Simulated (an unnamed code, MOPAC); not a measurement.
Species: C$_{5}$H$_{7}$, net charge 0, doublet state. SMILES: C1CC21C[CH]2
Structure (B3LYP-D3(BJ)/def2-TZVP (unnamed code) minimum search):
```xyz
12

C     -0.0104     0.0495     0.0458
C      0.0456     0.7415     1.2927
C     -0.0167    -0.7412     1.3247
C      0.7119     0.0323    -1.2558
C     -0.8028     0.0636    -1.2167
H      0.7274     1.4572     1.7258
H     -0.9501    -1.2144     1.6178
H      0.8707    -1.3020     1.6078
H      1.1880    -0.8930    -1.5566
H      1.2321     0.9313    -1.5612
H     -1.3336    -0.8396    -1.4890
H     -1.2999     0.9860    -1.4891
```
Charge 0, spin multiplicity 2.

Unscaled harmonic wavenumbers (cm⁻¹) in rising order, each level at its own minimum reached from this structure; the order of modes can differ between levels, and a negative number is imaginary. B3LYP-D3(BJ)/def2-TZVP (unnamed code): 274, 299, 313, 587, 625, 791, 831, 854, 884, 915, 986, 1021, 1054, 1066, 1070, 1087, 1122, 1173, 1182, 1437, 1464, 1482, 1531, 3073, 3118, 3123, 3140, 3195, 3210, 3212.

AM1 (MOPAC): 243, 313, 328, 351, 742, 807, 860, 883, 926, 951, 983, 1112, 1115, 1131, 1154, 1186, 1193, 1214, 1367, 1416, 1426, 1490, 1924, 3121, 3133, 3152, 3179, 3190, 3199, 3395. Zero-point energy 65.0 against 63.1 kcal/mol; where all levels lie over 400 cm⁻¹, the wavenumbers are on average 1.050 times those of B3LYP-D3(BJ)/def2-TZVP.

HF/3-21G (unnamed code): 306, 315, 319, 615, 721, 866, 911, 919, 929, 962, 1086, 1104, 1165, 1208, 1218, 1230, 1257, 1290, 1299, 1535, 1610, 1619, 1641, 3292, 3311, 3319, 3372, 3393, 3402, 3409. Zero-point energy 68.1 against 63.1 kcal/mol; where all levels lie over 400 cm⁻¹, the wavenumbers are on average 1.089 times those of B3LYP-D3(BJ)/def2-TZVP.

HF/6-31G* (unnamed code): 313, 330, 344, 657, 756, 855, 923, 945, 965, 1010, 1097, 1152, 1161, 1199, 1211, 1212, 1235, 1295, 1297, 1565, 1606, 1629, 1699, 3274, 3297, 3305, 3348, 3373, 3389, 3395. Zero-point energy 68.4 against 63.1 kcal/mol; where all levels lie over 400 cm⁻¹, the wavenumbers are on average 1.097 times those of B3LYP-D3(BJ)/def2-TZVP.

B3LYP/6-31G* (unnamed code): 274, 298, 311, 600, 639, 794, 837, 857, 889, 928, 999, 1033, 1063, 1074, 1078, 1094, 1138, 1182, 1193, 1456, 1487, 1506, 1551, 3085, 3130, 3135, 3152, 3205, 3220, 3221. Zero-point energy 63.5 against 63.1 kcal/mol; where all levels lie over 400 cm⁻¹, the wavenumbers are on average 1.009 times those of B3LYP-D3(BJ)/def2-TZVP.
